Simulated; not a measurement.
Input for the program: U-CCSD(T)/cc-pV(T+d)Z on CS, a point of a bond scan (R = 2.298 Å). Files ending in .json are basis or fitting sets from the Basis Set Exchange.

Input:
```yaml
crystal:
  periodic: [false, false, false]
  atoms:
    - {symbol: C, position_ang: [-0.00000000, -0.00000000, -1.11416208]}
    - {symbol: S, position_ang: [0.00000000, 0.00000000, 1.18379721]}
basis:
  gaussian:
    orbitals: cc-pV_T+d_Z.json
correlation: {method: ccsd_t, electrons: outside_noble_gas}
scf: {omitted_lower_state_checks: [cluster_reference]}
magnetization: {spin_polarized: true, initial_magnetization: 0}
```

The log:

```
WARN dft: RAYON_NUM_THREADS=1 ignored (pool sized by the plan → 1); use --threads N
Functional definition: HF
these checks for a lower state are left out or cut short: cluster_reference
integrals: 0.06 GiB planned
405 factors; integrals over basis functions are off by at most 8.3e-4 eV
mean field: 0.11 GiB planned
mean field evaluation 1: about -11833.0914 eV, gradient 2.7e1 eV
mean field evaluation 2: about -11833.0917 eV, gradient 2.7e1 eV
mean field evaluation 4: about -11839.0802 eV, gradient 1.2e1 eV
mean field evaluation 8: about -11840.5117 eV, gradient 7.5e-1 eV
mean field evaluation 16: about -11840.5553 eV, gradient 1.5e-6 eV
mean field evaluation 32: about -11842.0906 eV, gradient 1.3e0 eV
mean field evaluation 64: about -11840.8949 eV, gradient 2.4e0 eV
mean field evaluation 96: about -11839.7761 eV, gradient 5.4e0 eV
mean field evaluation 128: about -11842.8698 eV, gradient 2.9e-6 eV
mean field evaluation 160: about -11842.1059 eV, gradient 1.4e-6 eV
mean field evaluation 192: about -11842.7876 eV, gradient 3.7e-3 eV
mean field evaluation 224: about -11842.4775 eV, gradient 1.4e0 eV
mean field evaluation 256: about -11842.8693 eV, gradient 4.5e-2 eV
mean field evaluation 288: about -11842.3638 eV, gradient 2.2e-1 eV
mean field evaluation 320: about -11839.1631 eV, gradient 1.1e0 eV
mean field evaluation 352: about -11841.1769 eV, gradient 1.9e-4 eV
mean field evaluation 384: about -11842.8698 eV, gradient 2.1e-6 eV
mean field -11842.86979512 eV, -435.2174375852 hartree, gradient 2.0e-6 eV, S^2 1.451927; 23 other end points of the search recorded, 0 dependent functions left out
6 core orbitals not correlated
reference -11842.86979512 eV, -435.2174375852 hartree; 5, 5 occupied and 58, 58 virtual orbitals, 405 factors
second order -5.88778945 eV of doubles, -0.00000000 eV of singles
coupled cluster: 0.17 GiB planned
cycle   1  -6.66898704 eV  change   -7.8e-1 eV  update   1.1e-1
cycle   2  -7.07344541 eV  change   -4.0e-1 eV  update   5.7e-2
cycle   3  -7.27487635 eV  change   -2.0e-1 eV  update   5.2e-2
cycle   4  -7.41686552 eV  change   -1.4e-1 eV  update   3.6e-2
cycle   5  -7.48317972 eV  change   -6.6e-2 eV  update   2.2e-2
cycle   6  -7.52118425 eV  change   -3.8e-2 eV  update   1.4e-2
cycle   7  -7.54798249 eV  change   -2.7e-2 eV  update   9.8e-3
cycle   8  -7.55875500 eV  change   -1.1e-2 eV  update   7.3e-3
cycle   9  -7.57117284 eV  change   -1.2e-2 eV  update   4.3e-3
cycle  10  -7.57553611 eV  change   -4.4e-3 eV  update   1.9e-3
cycle  11  -7.57634655 eV  change   -8.1e-4 eV  update   1.1e-3
cycle  12  -7.57740360 eV  change   -1.1e-3 eV  update   6.7e-4
cycle  13  -7.57727334 eV  change    1.3e-4 eV  update   4.0e-4
cycle  14  -7.57733098 eV  change   -5.8e-5 eV  update   2.5e-4
cycle  15  -7.57730223 eV  change    2.9e-5 eV  update   1.7e-4
cycle  16  -7.57751454 eV  change   -2.1e-4 eV  update   1.0e-4
cycle  17  -7.57757448 eV  change   -6.0e-5 eV  update   5.9e-5
cycle  18  -7.57760428 eV  change   -3.0e-5 eV  update   3.1e-5
cycle  19  -7.57759359 eV  change    1.1e-5 eV  update   1.7e-5
cycle  20  -7.57758136 eV  change    1.2e-5 eV  update   9.6e-6
cycle  21  -7.57756796 eV  change    1.3e-5 eV  update   6.6e-6
cycle  22  -7.57756037 eV  change    7.6e-6 eV  update   4.3e-6
coupled cluster: 0.17 GiB planned
perturbative correction -0.62562604 eV, -0.0229913330 hartree
WARN: the results are in doubt because among natural orbitals full CI differs from the method by -0.085 eV
Total energy: -11851.07298154 eV, -435.5188991257 hartree
In doubt: among natural orbitals full CI differs from the method by -0.085 eV
Checks for a lower state left out: cluster_reference
```

Self-consistency was reached. Its determinant has ⟨S²⟩ = 1.45, a mixture of spin states.

Warnings raised: large difference.

Cost: very roughly 13 core-seconds.
